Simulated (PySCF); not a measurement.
Homolysis of single bonds, series B Cl-CH3. All species are isolated molecules in the gas phase. Strings in code marks are SMILES.

The four lowest singlet excitations (Tamm–Dancoff). The numbers are results of PBE-D3(BJ)/def2-TZVP // ωB97X-D3(BJ)/def2-TZVP run with PySCF, not measurements. Excitations are Tamm–Dancoff values on a coarser integration grid. The basis has no diffuse functions, so Rydberg states are missing or too high.

```json
[
 {"state": "S1", "energy (eV)": "5.12", "wavelength (nm)": "242", "oscillator strength": "0.000"},
 {"state": "S2", "energy (eV)": "6.01", "wavelength (nm)": "206", "oscillator strength": "0.000"},
 {"state": "S3", "energy (eV)": "6.01", "wavelength (nm)": "206", "oscillator strength": "0.000"},
 {"state": "S4", "energy (eV)": "6.70", "wavelength (nm)": "185", "oscillator strength": "0.147"}
]
```

Task: Which member gives these states?
(A) `ClB(Cl)Cl`
(B) `CB(C)Cl`
(C) `CB(Cl)Cl`

Result: A, `ClB(Cl)Cl`
